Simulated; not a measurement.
Job for the program: R-BHLYP/def2-TZVPPD on CH4S (SMILES CS). Files ending in .json are basis or fitting sets from the Basis Set Exchange.

Input:
```yaml
crystal:
  periodic: [false, false, false]
  atoms:
    - {symbol: C, position_ang: [0.82375709, 0.82827911, 4.32961547]}
    - {symbol: S, position_ang: [0.23093687, -0.79826008, 3.75745129]}
    - {symbol: H, position_ang: [0.13495228, 1.62045053, 4.04343959]}
    - {symbol: H, position_ang: [0.87085536, 0.77812981, 5.41610416]}
    - {symbol: H, position_ang: [1.81839393, 1.04203731, 3.94373995]}
    - {symbol: H, position_ang: [0.24721076, -0.51895370, 2.44033396]}
basis:
  gaussian:
    orbitals: def2-TZVPPD.json
hamiltonian:
  xc: {name: BHLYP}
scf: {lower_state_search: off}
```

The head of its log:

```
WARN dft: RAYON_NUM_THREADS=1 ignored (pool sized by the plan → 1); use --threads N
Functional definition: BHLYP
these checks for a lower state are left out or cut short: stability, starts, cluster_reference, orbital_swaps, neighbouring_geometries, increment
integrals: 0.05 GiB planned
835 factors; their error is unknown
mean field: 0.55 GiB planned
mean field evaluation 1: about -11935.3144 eV, gradient 3.1e1 eV
mean field evaluation 2: about -11935.7848 eV, gradient 2.7e1 eV
```

Give the final energy of this run.

-438.6995 hartree.
